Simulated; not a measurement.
A run for the program: R-BHLYP/def2-TZVPPD on C2H2 (SMILES C#C) with ghost functions. Files ending in .json are basis or fitting sets from the Basis Set Exchange.

Input:
```yaml
crystal:
  periodic: [false, false, false]
  atoms:
    - {symbol: C, position_ang: [-0.10942028, 0.01108403, 3.01310794]}
    - {symbol: C, position_ang: [-0.19440032, 0.01963016, 4.20756549]}
    - {symbol: H, position_ang: [-0.03404900, 0.00335707, 1.95059316]}
    - {symbol: H, position_ang: [-0.26973818, 0.02690537, 5.26743600]}
basis:
  gaussian:
    orbitals: def2-TZVPPD.json
    ghost_atoms:
      - {symbol: C, position_ang: [0.73750248, -0.13074485, -0.66725467]}
      - {symbol: C, position_ang: [-0.43466452, 0.09780457, -0.75002764]}
      - {symbol: H, position_ang: [1.77855594, -0.33368749, -0.59542961]}
      - {symbol: H, position_ang: [-1.47549234, 0.30065028, -0.82532973]}
hamiltonian:
  xc: {name: BHLYP}
scf: {lower_state_search: off}
```

Program output:

```
WARN dft: RAYON_NUM_THREADS=1 ignored (pool sized by the plan → 1); use --threads N
Functional definition: BHLYP
these checks for a lower state are left out or cut short: stability, starts, cluster_reference, orbital_swaps, neighbouring_geometries, increment
integrals: 0.08 GiB planned
992 factors; their error is unknown
mean field: 0.89 GiB planned
mean field evaluation 1: about -2100.8850 eV, gradient 3.5e1 eV
mean field evaluation 2: about -2102.1951 eV, gradient 2.5e1 eV
mean field evaluation 4: about -2103.7215 eV, gradient 1.2e-1 eV
mean field evaluation 8: about -2103.7375 eV, gradient 4.2e-1 eV
mean field evaluation 16: about -2103.7378 eV, gradient 6.0e-6 eV
mean field -2103.73776013 eV, -77.3109367202 hartree, gradient 6.0e-6 eV, S^2 0.000000; 0 other end points of the search recorded, 0 dependent functions left out
reference -2103.73788872 eV, -77.3109414455 hartree; 7, 7 occupied and 209, 209 virtual orbitals, 992 factors
Total energy: -2103.73788872 eV, -77.3109414455 hartree
Checks for a lower state left out: stability, starts, cluster_reference, orbital_swaps, neighbouring_geometries, increment
```

Self-consistency was reached.

Cost: roughly 1.0 core-seconds.
